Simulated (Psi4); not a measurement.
## C6H8 (cis-2,3,4-hexatriene): the vertical energy of the triplet above the singlet from total energies

The species is C6H8 (14 atoms), meant as a singlet with charge 0. As SMILES, `CC=C=C=CC`. The coordinates come from a PBE0-D4/def2-TZVP relaxation.

```xyz
14

C     2.7520    0.6467    0.2989
C     1.9197   -0.5748    0.5092
C     0.6248   -0.6435    0.2994
C    -0.6212   -0.7063    0.0965
C    -1.9162   -0.7681   -0.1153
C    -2.7547    0.3693   -0.5970
H     3.5430    0.4550   -0.4334
H     2.1480    1.4826   -0.0532
H     3.2480    0.9423    1.2292
H     2.4321   -1.4685    0.8622
H    -2.4236   -1.7133    0.0713
H    -3.5454    0.6001    0.1243
H    -3.2513    0.1129   -1.5385
H    -2.1552    1.2657   -0.7536
```

Both states at this one shape; open shells run unrestricted unless said. 1 Eh = 27.2114 eV.

```tsv
level	program	singlet C6H8 (Eh)	triplet C6H8 (Eh)
SVWN5/6-31G* (spherical functions)	Psi4	-231.153465	-231.043583
wB97M-V/6-31G* (spherical functions)	Psi4	-233.231075	-233.123771
```

Work out the vertical gap, second state less first, at each level.


1. SVWN5/6-31G* (spherical functions): -231.043583 − (-231.153465) = 0.109882 Eh = 2.99 eV.
2. wB97M-V/6-31G* (spherical functions): -233.123771 − (-233.231075) = 0.107304 Eh = 2.92 eV.

No measured value is set beside it here; the levels span 2.92 to 2.99 eV.

Run times: 4 timed runs behind this (inputs of 14 atoms) took 23 s to 14 min of wall time each, on one thread of Intel Xeon Platinum 8259CL (Skylake/Cascade Lake) or Intel Xeon Platinum 8375C (Ice Lake). Launch command of the longest: `psi4 -i input.inp -o input.out -n 1`. The hosts were shared, so the times are rough.
